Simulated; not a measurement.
1T (CdI2-type) CdI₂

Calculation: PBE0 (PAW).

Run with plane-wave cutoff 500 eV, 6×6×4 k mesh (along the axes of the cell as run), gaussian smearing 0.02 eV, scalar-relativistic PAW data made under PBE.

Cell (relaxed with r²SCAN):

```yaml
crystal:
  lattice:
    - [2.14416, -3.71379, 0.00000]
    - [2.14416, 3.71379, 0.00000]
    - [0.00000, 0.00000, 7.20138]
  atoms:
    - { symbol: Cd, position: [0.00000, 0.00000, 0.00000] }
    - { symbol: I, position: [0.33333, 0.66667, 0.23818] }
    - { symbol: I, position: [0.66667, 0.33333, 0.76182] }
```

```
Item                           Result
--------  ---------------------------
band gap  4.06 eV (on the SCF k mesh)
```

Note: the cell comes from a level without a dispersion term, which matters for the spacing of layers, chains or molecules; cell and atoms aren't relaxed at this level (largest force component 0.09 eV/Å); the cell has widely spaced layers and the level no dispersion term, so their spacing and the moduli can rest on weak binding.

Spin–orbit coupling is not included; with these elements it can move the gap by several tenths of an eV or more.

Static lattice: no zero-point or thermal effects.
